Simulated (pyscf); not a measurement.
Elimination: HO–B(F)–F -> O=B–F + HF

Gas phase, singlet surface, charge 0. Bonds broken: O1–H5, B2–F3. Bonds formed: F3–H5. Single points on ωB97X-D3(BJ)/def2-SVP structures (PySCF, gas phase). Correlated levels are frozen-core, on RHF or UHF. ΔMP2 is the change of the MP2 total energy from the triple- to the quadruple-zeta basis.

Transition state (Å):

```xyz
5

O      1.3122     1.0069    -0.0839
B      0.4497     0.6478    -0.9213
F     -0.3302    -0.4883     0.1041
F     -0.1240     0.6860    -2.0852
H      0.4817    -0.0027     0.5671
```

One imaginary mode, 842i cm⁻¹; descent along it reached the two sides named, in the forms told below.

| bond | change | reactant side (Å) | saddle | product side |
|---|---|---|---|---|
| O1–H5 | breaks | 0.964 | 1.460 | 1.955 |
| B2–F3 | breaks | 1.333 | 1.718 | 2.482 |
| F3–H5 | forms | 2.433 | 1.053 | 0.935 |

Electronic energies relative to the reactant's lowest minimum found (eV):

| level | barrier | reaction energy | reverse barrier |
|---|---|---|---|
| ωB97X-D3(BJ)/def2-TZVP | 2.87 | +2.71 | 0.16 |
| PBE/def2-TZVP | 2.55 | +2.54 | 0.01 |
| r²SCAN/def2-TZVP | 2.77 | +2.77 | 0.00 |
| B3LYP-D3(BJ)/def2-TZVP | 2.80 | +2.60 | 0.19 |
| PBE0-D3(BJ)/def2-TZVP | 2.82 | +2.75 | 0.06 |
| M06-2X/def2-TZVP | 2.92 | +2.80 | 0.12 |
| ωB97M-D3(BJ)/def2-TZVP | 2.80 | +2.66 | 0.14 |
| HF/def2-TZVP | 3.49 | +2.85 | 0.64 |
| MP2/def2-QZVPP | 2.80 | +2.51 | 0.29 |
| CCSD/def2-TZVPP | 3.01 | +2.67 | 0.34 |
| CCSD(T)/def2-TZVPP | 2.89 | +2.62 | 0.27 |
| CCSD(T)/def2-TZVPP + ΔMP2(QZVPP) | 2.89 | +2.59 | 0.30 |

With CCSD(T)/def2-TZVPP + ΔMP2(QZVPP) energies and thermal terms (ideal gas, 1 atm, RRHO with modes under 100 cm⁻¹ raised to 100, one conformer, R ln 2 for rigid chiral ones), in eV:

```tsv
T (K)	ΔH‡	ΔG‡	ΔH	ΔG
298	2.74	2.74	+2.50	+2.11
600	2.73	2.74	+2.51	+1.70
900	2.71	2.75	+2.50	+1.30
1200	2.70	2.76	+2.49	+0.90
```

On the product side the descent ends in a complex, 0.27 eV under the separated species and 0.42 eV under the saddle at ωB97X-D3(BJ)/def2-TZVP. One saddle was located; it need not be the lowest between these sides. The CCSD(T) − MP2 part came from the unnamed code, without density fitting, on the same reference.
